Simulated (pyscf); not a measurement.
Thermochemistry of product channels of H₂N–Hf(Cl)(Cl)–Cl + hydrogen (H₂) on the singlet surface, in kcal/mol, from ωB97M-D3(BJ)/def2-TZVP energies (ideal gas, 1 atm, RRHO with modes under 100 cm⁻¹ raised to 100, one conformer, R ln 2 for chiral ones without a mode under 150 cm⁻¹). Optimised with ωB97X-D3(BJ)/def2-SVP in PySCF.

```
products                                          ΔE  ΔH(298 K)  ΔG(298 K)  ΔG(900 K)
----------------------------------------  ----------  ---------  ---------  ---------
ammonia (NH₃) + Cl–HfH(Cl)–Cl             (withheld)      +26.2      +25.3      +25.5
H₂N–HfH(Cl)–Cl + hydrogen chloride (HCl)  (withheld)      +43.5      +42.0      +40.0
```

Some entries are withheld; supply them.


- ammonia (NH₃) + Cl–HfH(Cl)–Cl, ΔE: +23.2
- H₂N–HfH(Cl)–Cl + hydrogen chloride (HCl), ΔE: +43.0

These are energies of the channels, which say nothing of barriers. Elements past Kr carry the def2 core potentials, without spin-orbit coupling.
